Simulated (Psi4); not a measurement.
**CH5Si (SMILES C[SiH2]): UMP2/def2-QZVPPD (density fitting, density fitting for correlation, sweep point 7)**

Aim: the vertical ionisation energy of CH5Si at UMP2/def2-QZVPPD (density fitting, density fitting for correlation, sweep point 7), from 2 runs. Input form: a Python script.

Program for the calculation: Psi4 1.11.

## Step 1: The molecule

CH5Si: 7 atoms, total charge 0, spin state doublet. As SMILES, `C[SiH2]`. The coordinates come from a PBE0-D4/def2-TZVP relaxation.

Bond lengths: C1–Si2 1.875 Å, C1–H3 1.094 Å, C1–H4 1.092 Å, C1–H5 1.092 Å, Si2–H6 1.491 Å, Si2–H7 1.490 Å. Angles: C1–Si2–H6 111.8°, C1–Si2–H7 111.8°, Si2–C1–H3 110.5°, Si2–C1–H4 110.8°, Si2–C1–H5 110.8°, H6–Si2–H7 109.5°, H3–C1–H4 108.1°, H3–C1–H5 108.2°, H4–C1–H5 108.3°.

## Step 2: A single-point energy at UMP2/def2-QZVPPD (density fitting, density fitting for correlation, sweep point 7)

Input file ch5si.py:

```python
import psi4

psi4.set_memory(1600000000)
psi4.set_num_threads(1)
psi4.set_output_file('run.log', False)

m = psi4.geometry("""
0 2
C     -0.23168042    -1.51782802     0.17990193
Si     0.33296974     1.95548859     0.59337400
H     -0.38701591    -1.99347209    -1.82660927
H      1.32129651    -2.61405815     0.98171272
H     -1.97873223    -2.09324963     1.11399355
H     -1.79807441     3.48919032    -0.42651119
H      2.74123672     2.77411795    -0.61605072
units au
symmetry c1
""")

psi4.set_options(dict(basis='def2-QZVPPD', reference='uhf', puream=True, scf_type='df', num_frozen_docc=6, maxiter=150))

result, w = psi4.energy("mp2", molecule=m, return_wfn=True)
print('E =', round(result, 9))
for k, v in sorted(psi4.core.scalar_variables().items()):
    print(f'{k:45s} {v:18.10f}')
```

On the command line:

```console
$ python ch5si.py
```

run.log:

```text
[...]
  Running in c1 symmetry.
[...]
  Nuclear repulsion =   55.683077169544077
[...]
  Multiplicity = 2
[...]
  Nalpha       = 13
  Nbeta        = 12
[...]
    Number of basis functions: 304
[...]
   @DF-UHF iter   1:  -329.61031882786460   -5.87299e-01   1.33782e-03 DIIS/ADIIS
[...]
   @DF-UHF iter  12:  -329.70996940189036   -1.24942e-10   7.87430e-09 DIIS
[...]
   @S^2 Observed:                7.543919078E-01
[...]
    Orbital Energies [Eh]
    ---------------------
    Alpha Occupied:
       1A    -68.775695     2A    -11.213861     3A     -6.123653
       4A     -4.236961     5A     -4.226862     6A     -4.226617
       7A     -0.953482     8A     -0.692440     9A     -0.568553
      10A     -0.567445    11A     -0.473959    12A     -0.462711
      13A     -0.320854
    Alpha Virtual:
      14A      0.052793    15A      0.065441    16A      0.105246
      17A      0.105737    18A      0.109510    19A      0.112133
      20A      0.119213    21A      0.125682    22A      0.128690
      23A      0.177028    24A      0.180601    25A      0.189359
[...]
  @DF-UHF Final Energy:  -329.70996940189036
   => Energetics <=
    Nuclear Repulsion Energy =             55.6830771695440774
    One-Electron Energy =                -565.5417683014418344
    Two-Electron Energy =                 180.1487217300074235
    Total Energy =                       -329.7099694018903620
  UHF NO Occupations:
  HONO-2 :   11  A 1.9997690
  HONO-1 :   12  A 1.9983064
[...]
 Multipole Moments:
 ------------------------------------------------------------------------------------
     Multipole            Electronic (a.u.)      Nuclear  (a.u.)        Total (a.u.)
 ------------------------------------------------------------------------------------
 L = 1.  Multiply by 2.5417464519 to convert [e a0] to [Debye]
 Dipole X            :          0.3493817           -0.4025338           -0.0531522
 Dipole Y            :          1.8670679           -2.1903070           -0.3232391
 Dipole Z            :          1.3154116           -1.3721925           -0.0567809
 Magnitude           :                                                    0.3324647
[...]
```

On the terminal:

```text
E = -330.02061076
CURRENT CORRELATION ENERGY                         -0.3106413582
CURRENT ENERGY                                   -330.0206107600
CURRENT REFERENCE ENERGY                         -329.7099694019
CUSTOM SCS-MP2 CORRELATION ENERGY                  -0.3238887462
CUSTOM SCS-MP2 TOTAL ENERGY                      -330.0338581481
DD SOLVATION ENERGY                                 0.0000000000
HF KINETIC ENERGY                                 329.6500873562
HF POTENTIAL ENERGY                              -659.3600567581
HF TOTAL ENERGY                                  -329.7099694019
HF VIRIAL RATIO                                     2.0001816534
MP2 CORRELATION ENERGY                             -0.3106413582
MP2 DOUBLES ENERGY                                 -0.3106413582
MP2 OPPOSITE-SPIN CORRELATION ENERGY               -0.2542403386
MP2 SAME-SPIN CORRELATION ENERGY                   -0.0564010195
MP2 SINGLES ENERGY                                 -0.0000000000
MP2 TOTAL ENERGY                                 -330.0206107600
NUCLEAR REPULSION ENERGY                           55.6830771695
ONE-ELECTRON ENERGY                              -565.5417683014
PCM POLARIZATION ENERGY                             0.0000000000
PE ENERGY                                           0.0000000000
SCF ITERATION ENERGY                             -329.7099694019
SCF ITERATIONS                                     12.0000000000
SCF TOTAL ENERGY                                 -329.7099694019
SCS-MP2 CORRELATION ENERGY                         -0.3238887462
SCS-MP2 TOTAL ENERGY                             -330.0338581481
TWO-ELECTRON ENERGY                               180.1487217300
```

Run time: 5.1 s. Hardware: 1 thread of AMD EPYC 9B45 (Zen 5), shared host; peak memory 0.72 GiB.

## Step 3: The singlet cation at the same level

Input file ch5si.py:

```python
import psi4

psi4.set_memory('1600 MB')
psi4.set_num_threads(1)
psi4.set_output_file('run.log', False)

geom = psi4.geometry("""
1 1
C     -0.23168042    -1.51782802     0.17990193
Si     0.33296974     1.95548859     0.59337400
H     -0.38701591    -1.99347209    -1.82660927
H      1.32129651    -2.61405815     0.98171272
H     -1.97873223    -2.09324963     1.11399355
H     -1.79807441     3.48919032    -0.42651119
H      2.74123672     2.77411795    -0.61605072
units au
symmetry c1
""")

options = {'basis': 'def2-QZVPPD', 'reference': 'rhf', 'puream': True, 'scf_type': 'df', 'num_frozen_docc': 6}
psi4.set_options(options)

result = psi4.energy('mp2')
print('E =', round(result, 9))
for k, v in sorted(psi4.core.scalar_variables().items()):
    print(f'{k:45s} {v:18.10f}')
```

On the command line:

```console
$ python ch5si.py
```

run.log:

```text
[...]
  Running in c1 symmetry.
[...]
  Nuclear repulsion =   55.683077169544077
[...]
  Multiplicity = 1
[...]
  Nalpha       = 12
  Nbeta        = 12
[...]
    Number of basis functions: 304
[...]
   @DF-RHF iter   1:  -329.32260404833573   -2.99584e-01   1.31847e-03 ADIIS/DIIS
[...]
   @DF-RHF iter  11:  -329.42217273580394   -2.44427e-11   2.34466e-09 DIIS
[...]
    Orbital Energies [Eh]
    ---------------------
    Doubly Occupied:
       1A    -69.092845     2A    -11.437949     3A     -6.435773
       4A     -4.541991     5A     -4.539252     6A     -4.538906
       7A     -1.171715     8A     -0.924888     9A     -0.785169
      10A     -0.775004    11A     -0.717560    12A     -0.695380
[...]
  @DF-RHF Final Energy:  -329.42217273580394
   => Energetics <=
    Nuclear Repulsion Energy =             55.6830771695440774
    One-Electron Energy =                -558.8976362770064270
    Two-Electron Energy =                 173.7923863716584094
    Total Energy =                       -329.4221727358039971
[...]
 Multipole Moments:
 ------------------------------------------------------------------------------------
     Multipole            Electronic (a.u.)      Nuclear  (a.u.)        Total (a.u.)
 ------------------------------------------------------------------------------------
 L = 1.  Multiply by 2.5417464519 to convert [e a0] to [Debye]
 Dipole X            :          0.5024411           -0.4025338            0.0999073
 Dipole Y            :          2.6989878           -2.1903070            0.5086807
 Dipole Z            :          1.8422773           -1.3721925            0.4700847
 Magnitude           :                                                    0.6997980
[...]
```

Standard output:

```text
E = -329.72153844
CURRENT CORRELATION ENERGY                         -0.2993657047
CURRENT ENERGY                                   -329.7215384405
CURRENT REFERENCE ENERGY                         -329.4221727358
CUSTOM SCS-MP2 CORRELATION ENERGY                  -0.3154369774
CUSTOM SCS-MP2 TOTAL ENERGY                      -329.7376097133
DD SOLVATION ENERGY                                 0.0000000000
HF KINETIC ENERGY                                 329.2741774012
HF POTENTIAL ENERGY                              -658.6963501370
HF TOTAL ENERGY                                  -329.4221727358
HF VIRIAL RATIO                                     2.0004494593
MP2 CORRELATION ENERGY                             -0.2993657047
MP2 DOUBLES ENERGY                                 -0.2993657047
MP2 OPPOSITE-SPIN CORRELATION ENERGY               -0.2488250876
MP2 SAME-SPIN CORRELATION ENERGY                   -0.0505406171
MP2 SINGLES ENERGY                                 -0.0000000000
MP2 TOTAL ENERGY                                 -329.7215384405
NUCLEAR REPULSION ENERGY                           55.6830771695
ONE-ELECTRON ENERGY                              -558.8976362770
PCM POLARIZATION ENERGY                             0.0000000000
PE ENERGY                                           0.0000000000
SCF ITERATION ENERGY                             -329.4221727358
SCF ITERATIONS                                     11.0000000000
SCF TOTAL ENERGY                                 -329.4221727358
SCS-MP2 CORRELATION ENERGY                         -0.3154369774
SCS-MP2 TOTAL ENERGY                             -329.7376097133
TWO-ELECTRON ENERGY                               173.7923863717
```

Wall time 3.9 s (1 thread of AMD EPYC 9B45 (Zen 5), shared host); peak memory 0.72 GiB.

## Step 4: What came out

At UMP2/def2-QZVPPD (density fitting, density fitting for correlation, sweep point 7), 6 core orbitals frozen:

| quantity | value |
| --- | --- |
| doublet CH5Si: total energy | -330.02061 Eh |
| doublet CH5Si: HOMO energy (Hartree–Fock orbitals) (highest over α and β) | -8.73 eV |
| doublet CH5Si: LUMO energy (Hartree–Fock orbitals) (lowest over α and β) | 1.18 eV |
| doublet CH5Si: correlation energy (6 core orbitals frozen) | -310.6 mEh |
| doublet CH5Si: ⟨S²⟩ of the reference determinant | 0.754 |
| singlet cation: total energy | -329.72154 Eh |
| singlet cation: HOMO energy (Hartree–Fock orbitals) | -18.92 eV |
| singlet cation: LUMO energy (Hartree–Fock orbitals) | -6.94 eV |
| singlet cation: HOMO–LUMO gap (Hartree–Fock orbitals) | 11.98 eV |
| singlet cation: correlation energy (6 core orbitals frozen) | -299.4 mEh |
| vertical ionisation energy (to the singlet cation) | 8.138 eV |

What this shows: The vertical ionisation energy comes to 8.14 eV (188 kcal/mol). Only the singlet of the ionised species was computed; a triplet could lie lower.
